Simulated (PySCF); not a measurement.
The vertical singlet excitations below were computed for one of the candidates. Computed with TDDFT PBE0/def2-SVPD, vertical, gas phase, core orbitals frozen in the response (PySCF 2.14.0, density-fitted response routines). Geometries: PBE0-D3(BJ)/def2-SVP, one conformer each.

```json
{"state": "S1", "ν̃ (cm⁻¹)": "47960", "f": "0.0003", "main configurations (H = HOMO, L = LUMO)": "H→L+1 (86%), H→L+3 (12%)"}
{"state": "S2", "ν̃ (cm⁻¹)": "49290", "f": "0.027", "main configurations (H = HOMO, L = LUMO)": "H→L (96%)"}
{"state": "S3", "ν̃ (cm⁻¹)": "58080", "f": "0.0047", "main configurations (H = HOMO, L = LUMO)": "H→L+2 (95%)"}
{"state": "S4", "ν̃ (cm⁻¹)": "60610", "f": "0.0013", "main configurations (H = HOMO, L = LUMO)": "H→L+3 (86%), H→L+1 (13%)"}
{"state": "S5", "ν̃ (cm⁻¹)": "61410", "f": "0.061", "main configurations (H = HOMO, L = LUMO)": "H→L+4 (78%), H-1→L+1 (15%)"}
{"state": "S6", "ν̃ (cm⁻¹)": "64040", "f": "0.024", "main configurations (H = HOMO, L = LUMO)": "H→L+5 (97%)"}
```

Orbital energies (eV): HOMO-3 -10.35, HOMO-2 -9.97, HOMO-1 -9.30, HOMO -7.05, LUMO 0.29, LUMO+1 0.81, LUMO+2 1.42.

Question: Which structure fits?
A. `[H]/N=C\CC=C`
B. `CN(C#N)C`
C. `C=C/N=C\C`
D. `[H]/N=C\C1CC1`

Answer: B. Its S1, at 5.95 eV, is the highest among the candidates; the nearest of the others has S1 at 5.28 eV. S1 is HOMO→LUMO+1 (86%), HOMO→LUMO+3 (12%). Löwdin shares by element: HOMO nitrogen 66%, carbon 18% or more (atoms not listed hold the other 15%); LUMO carbon 56%, hydrogen 7% or more (atoms not listed hold the other 36%). At the same level the other candidates give, for their lowest levels:
- `[H]/N=C\CC=C`: 5.18 eV (f 0.010); 6.51 eV (f 0.092); 6.73 eV (f 0.087); 7.28 eV (f 0.009); 7.45 eV (f 0.105); T1 4.18 eV; HOMO -7.47, LUMO -0.65 eV
- `[H]/N=C\C1CC1`: 5.28 eV (f 0.003); 6.98 eV (f 0.148); 7.26 eV (f 0.083); 7.42 eV (f 0.011); 7.52 eV (f 0.046); T1 4.46 eV; HOMO -7.55, LUMO -0.31 eV
- `C=C/N=C\C`: 4.45 eV (f 0.036); 6.15 eV (f 0.060); 6.35 eV (f 0.036); 6.55 eV (f 0.180); 7.03 eV (f 0.049); T1 3.49 eV; HOMO -6.52, LUMO -0.59 eV
Triplets come from the Tamm–Dancoff approximation.

Run times: 4 timed runs behind this (TDDFT PBE0/def2-SVPD; inputs of 11 to 12 atoms) took 26 to 63 s of wall time each, on one thread (processor not recorded).
